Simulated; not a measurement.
Two isomers of C5H8: A = `CC#CCC`, B = `CC=C=CC`.

Program: an electronic-structure code. Geometries: PBE0-D4/def2-TZVP. ΔE: electronic, gas phase. CCSD(T)/CBS adds triple-zeta CCSD(T) − MP2 to the extrapolated MP2 energy (def2 sets, frozen cores). DFT in def2-TZVPP.

A:

```xyz
13

C     1.3269   -0.2456   -2.3836
C     0.6912    0.1098   -1.1286
C     0.1663    0.4099   -0.0892
C    -0.4786    0.7445    1.1714
C    -1.1855   -0.4463    1.8130
H     0.8608    0.2768   -3.2229
H     1.2487   -1.3193   -2.5733
H     2.3883    0.0154   -2.3749
H     0.2712    1.1453    1.8621
H    -1.1972    1.5538    1.0023
H    -1.9589   -0.8401    1.1512
H    -0.4783   -1.2518    2.0183
H    -1.6549   -0.1522    2.7543
```

B:

```xyz
13

C    -1.535   -1.750    0.317
C    -1.113   -0.387    0.770
C    -0.331    0.412    0.102
C     0.456    1.204   -0.569
C     1.949    1.235   -0.444
H    -1.225   -2.513    1.037
H    -1.100   -1.995   -0.653
H    -2.624   -1.812    0.233
H    -1.495   -0.045    1.731
H     0.004    1.901   -1.273
H     2.298    0.503    0.285
H     2.292    2.226   -0.131
H     2.424    1.020   -1.405
```

Problem. Which isomer does CCSD(T)/CBS put lower? Give the gap. (Estimate.)

Solution. Computed: A, by 8.6 kJ/mol.

Problem. Give E(B) − E(A) in kJ/mol with LDA (SPW92), CCSD/def2-TZVPP, B2PLYP, CCSD(T)/def2-SVP, MP2/def2-TZVPP, BLYP-D4, PBE-D4. (Best estimate.)

Solution. The calculation gave: LDA (SPW92) -8.3, CCSD/def2-TZVPP 10.1, B2PLYP 7.5, CCSD(T)/def2-SVP 7.5, MP2/def2-TZVPP 20.9, BLYP-D4 -8.5, PBE-D4 -7.8. The order is the other way round with LDA (SPW92), BLYP-D4, PBE-D4.

Problem. Does the order hold for the free energy at 298.15 K (harmonic terms from PBE0-D4)? (Estimate.)

Solution. The calculation gave: Yes: G(B) − G(A) = +13.0 kJ/mol. Modes under 60 cm⁻¹, often nearly free rotors, make the harmonic entropy too high.

Largest T1 diagnostic: 0.011.

From r2SCAN to r2SCAN0 (25 % exact exchange), in def2-TZVPP and without D4, E(B) − E(A) moves by +5.2 kJ/mol. Leaving LDA and LC-ωPBE aside and taking each functional with its dispersion term where it has one, the values, not all of them listed here, spread over 20.0 kJ/mol, from revPBE-D4 to PBE-QIDH.

Wall-clock times of runs on species here (13 atoms): revPBE-D4/def2-TZVPP single point (2 runs), 1.4 to 1.6 s each; LC-wPBE/def2-TZVPP single point (2 runs), 2 to 2.1 s each; PBE-D4/def2-TZVPP single point (2 runs), 2 to 2.1 s each; CCSD(T)/def2-SVP single point (2 runs), 4.6 to 5 s each; PBE0-D4/def2-TZVP relaxation (2 runs), 17 to 23 s each; PBE0-D4/def2-TZVP vibrational analysis (2 runs), 2.2 to 2.7 min each. They ran on 4 threads of Arm Neoverse V2 or Intel Xeon Platinum 8488C. The hosts were shared with other jobs. The program was a development build.
